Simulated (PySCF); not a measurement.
Predicted microwave data (PBE0-D3(BJ)/def2-SVP geometry optimisation, gas phase in PySCF) for one isomer of C5H10O:

| Item | Value |
| --- | --- |
| Rotational constants | A = 5844, B = 2222, C = 1851 MHz |
| Dipole components | \|μa\| = 1.54 D, \|μb\| = 0.30 D, \|μc\| = 0.69 D |
| Inertial defect | -40.90 u·Å² |
| κ | -0.81 |

Question: Which structure is it? (One computed conformer of each.)
A. `[CH3:1][CH2:2]/[CH:3]=[CH:4]/[O:5][CH3:6]` with C1–C2–C3–C4 -118°, C3–C4–O5–C6 -1°
B. `[CH2:1]=[C:2]([CH2:3][CH3:4])[CH2:5][OH:6]` with C1–C2–C3–C4 98°, C1–C2–C5–O6 -12°, C2–C5–O6–H -58°
C. `[CH2:1]=[CH:2][CH2:3][C@@H:4]([CH3:5])[OH:6]` with C1–C2–C3–C4 102°, C2–C3–C4–C5 180°, C3–C4–O6–H 46°
D. `[CH3:1]/[CH:2]=[CH:3]/[C@H:4]([CH3:5])[OH:6]` with C2–C3–C4–C5 -121°, C3–C4–O6–H -53° (3-penten-2-ol)
E. `[CH3:1][C:2](=[O:3])[CH:4]([CH3:5])[CH3:6]` with C1–C2–C4–C5 -178° (methyl isopropyl ketone)
F. `[CH3:1][CH2:2][O:3][CH:4]1[CH2:5][CH2:6]1` with C1–C2–O3–C4 179°, C2–O3–C4–C5 -83°

Answer: B. It is C=C(CC)CO, an asymmetric top, point group C1. The candidates at the same level (rigid rotor, commonest isotopes):

```tsv
SMILES	A (MHz)	B (MHz)	C (MHz)	μa (D)	μb (D)	μc (D)	Δ (u·Å²)	point group	rotor
CC/C=C/OC	10153	1533	1440	0.01	0.94	0.32	-28.42	C1	near-prolate asymmetric top
CCOC1CC1	10988	1845	1759	0.04	0.98	0.48	-32.66	C1	near-prolate asymmetric top
C=CC[C@@H](C)O	7396	2127	1825	1.00	1.06	0.51	-28.92	C1	asymmetric top
C=C(CC)CO	5844	2222	1851	1.54	0.30	0.69	-40.90	C1	asymmetric top
C/C=C/[C@H](C)O	7723	1725	1533	1.74	0.06	0.61	-28.78	C1	near-prolate asymmetric top
CC(=O)C(C)C	4687	3109	2099	0.65	2.53	0.81	-29.56	C1	asymmetric top
```

`C=CC[C@@H](C)O` has A 27 % too high; `CCOC1CC1` has A 88 % too high; `CC(=O)C(C)C` has B 40 % too high; `C/C=C/[C@H](C)O` has A 32 % too high; `CC/C=C/OC` has A 74 % too high. No structure here is proved a minimum.

Time and hardware: 6 timed runs behind this (PBE0-D3(BJ)/def2-SVP geometry optimisation; inputs of 16 atoms) took 17 to 90 s of wall time each (median 43 s), on one thread of various Arm Neoverse and Intel Xeon processors (where recorded). Some hosts were shared with other jobs.
